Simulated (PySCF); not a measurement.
Input for PySCF:
```python
from pyscf import gto, scf

mol = gto.M(
    atom='''
C    -0.005783    0.814080    0.003881
C     1.499375    0.645713    0.011974
Cl   -0.816446   -0.780030   -0.008581
H    -0.355827    1.333082    0.895817
H    -0.345282    1.341658   -0.887099
H     1.972005    1.625798    0.019483
H     1.818341    0.096360    0.894178
H     1.828785    0.104853   -0.871640
''',
    basis='sto-3g',
    charge=0,
    spin=0,
    verbose=5,
)

mf = scf.UHF(mol)
mf.kernel()
```

Problem. Estimate the number of basis functions that HF/STO-3G in PySCF returns for this input.

Solution. 24

Problem. Give the HOMO energy at the level HF/STO-3G.

Solution. -10.16 eV

Problem. What dipole moment does HF/STO-3G give?

Solution. 2.46 D
